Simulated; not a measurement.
Input:
A basis named .json is the Basis Set Exchange file of that set.

Input:
```yaml
crystal:
  periodic: [false, false, false]
  atoms:
    - {symbol: C, position_ang: [-0.54485347, -0.18957903, -0.22701755]}
    - {symbol: S, position_ang: [-0.40849046, -0.11078193, 1.39034889]}
    - {symbol: S, position_ang: [0.61281051, 0.18187407, -1.30521731]}
basis:
  gaussian:
    orbitals: aug-cc-pV_D+d_Z.json
magnetization: {spin_polarized: true, initial_magnetization: 2}
correlation: {method: ccsd_t, electrons: outside_noble_gas}
output: {forces: true}
```

Q: Predict the final energy.

A: -833.29658 Eh (CCSD(T)/aug-cc-pV(D+d)Z). The basis has 87 functions.

This is an excited triplet: at this geometry the singlet lies 1.06 eV lower at RI-MP2/CBS(aug-cc-pV(T+d)Z,aug-cc-pV(Q+d)Z)+[CCSD(T)-MP2]/aug-cc-pV(T+d)Z.
